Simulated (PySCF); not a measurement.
Consider `C/N=C/[C@@H]1CO1` (C4H7NO). Numbering: `[CH3:1]/[N:2]=[CH:3]/[C@@H:4]1[CH2:5][O:6]1`

Computed at ωB97X-D3(BJ)/def2-TZVP // PBE0-D3(BJ)/def2-SVP with PySCF (density fitting, grid level 2). Zero-point and thermal terms (298.15 K, 1 bar) come from unscaled GFN2-xTB harmonic frequencies, with soft modes damped to free rotors in the entropy. These were taken at the GFN2-xTB minima.

(1) Rank these bonds by dissociation enthalpy, weakest first.
A. C1–N2
B. C3–H
C. C5–H
D. C1–H
E. C4–H

Not ranked, since the method can't order them against a listed neighbour: C3–C4 (418 kJ/mol).

(2) For C3–H, what are ΔE (electronic) and ΔG(298 K) of the homolysis?

Results:

(1) A (318 kJ/mol), D (363 kJ/mol), E (391 kJ/mol), B (409 kJ/mol), C (427 kJ/mol).

(2) ΔE = 434 and ΔG = 370 kJ/mol, beside ΔH = 409 kJ/mol. The radicals are `C/N=[C]/[C@@H]1CO1` and H•.

Caveats: the order of C3–H and C3–C4, of C3–C4 and C5–H is undecided: the gaps lie inside the method's error (some 10 kJ/mol, one structure a species); radicals beside a multiple bond are drawn in one resonance form, and their spin spreads.

Run time: the PySCF run behind this (13 atoms in its input) took 6.2 min of wall time on one thread of Arm Neoverse V1, with a peak memory of 0.75 GiB. The host was shared with other jobs, which can slow a run.
